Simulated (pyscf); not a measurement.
AsH₃ (SMILES [AsH3]) + HO–AlH₂ (SMILES [OH][AlH2]) → HO–AlH–AsH₂ (SMILES [OH][AlH][AsH2]) + H₂ (SMILES [H][H]) (multi-bond step; singlet surface; As–H, As–H, Al–H broken, Al–As, As–H, H–H formed). Single points on ωB97X-D3(BJ)/def2-SVP structures (PySCF, gas phase). Energies in kcal/mol from the separated reactants.

```json
[
 {"level": "ωB97X-D3(BJ)/def2-TZVP", "barrier": "31.2", "reaction energy": "-12.9"},
 {"level": "PBE/def2-TZVP", "barrier": "29.4", "reaction energy": "-10.4"},
 {"level": "r²SCAN/def2-TZVP", "barrier": "[?]", "reaction energy": "-10.9"},
 {"level": "B3LYP-D3(BJ)/def2-TZVP", "barrier": "33.3", "reaction energy": "-9.2"},
 {"level": "ωB97M-D3(BJ)/def2-TZVP", "barrier": "[?]", "reaction energy": "[?]"},
 {"level": "HF/def2-TZVP", "barrier": "48.6", "reaction energy": "-3.6"}
]
```

Question: Some entries are withheld; supply them.

Answer: 
- r²SCAN/def2-TZVP, barrier: 31.1
- ωB97M-D3(BJ)/def2-TZVP, barrier: 34.5
- ωB97M-D3(BJ)/def2-TZVP, reaction energy: -8.3

The functionals in the table span 5.1 kcal/mol in this barrier, from PBE to ωB97M-D3(BJ)/def2-TZVP. On the reactant side the descent ends in an adduct with a Al–As contact, 13.8 kcal/mol under the separated species and 45.1 kcal/mol under the saddle at ωB97X-D3(BJ)/def2-TZVP. What is counted as formed (Al–As) is already present as a longer contact in the reactant adduct; forming that adduct is a step of its own. The same reactants have a lower exit, to H₂Al–AsH₂ + H₂O (highest point, the separated products, at +21.2 kcal/mol at ωB97M-D3(BJ)/def2-TZVP, against +34.5 kcal/mol here). This is the saddle that the search found; another between the same sides may lie lower. Elements up to Kr have no core potential and no relativistic terms here.
